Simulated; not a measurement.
Stretching the Li1–H2 bond in LiH (multiplicity 1 held). Energies count from the point at 1.591 Å.


U- levels take the lowest unrestricted solution at each point, which mixes spins at long bonds. Active spaces are followed from rest. Full CI gives the lowest state of the spin. Curves can end on different states.

Frozen-core correlation.

Run with an electronic-structure code (Gaussian basis) for Hartree–Fock, density functionals and correlated methods.

The comparison value is 216.9 kJ/mol (FCI/cc-pVDZ). Full CI is exact for the correlated electrons in its own basis alone.

Task: Order these levels by the size of their error in the energy at R = 6.363 Å, against full CI in the same basis, smallest first: U-HF/cc-pVDZ, U-SCS-MP2/cc-pVDZ, U-MP2/cc-pVDZ, CASSCF(2,2)/cc-pVDZ, SC-NEVPT2 on CASSCF(2,2)/cc-pVDZ. Give each level's value less the comparison value.

Result: U-SCS-MP2/cc-pVDZ (-9.9 kJ/mol), SC-NEVPT2 on CASSCF(2,2)/cc-pVDZ (-15.1 kJ/mol), U-MP2/cc-pVDZ (-21.7 kJ/mol), CASSCF(2,2)/cc-pVDZ (-37.2 kJ/mol), U-HF/cc-pVDZ (-80.4 kJ/mol)

Doubts at one or more of the structures used: a spin-contaminated determinant (U-HF/cc-pVDZ, U-SCS-MP2/cc-pVDZ, U-MP2/cc-pVDZ).

The program is an electronic-structure code.
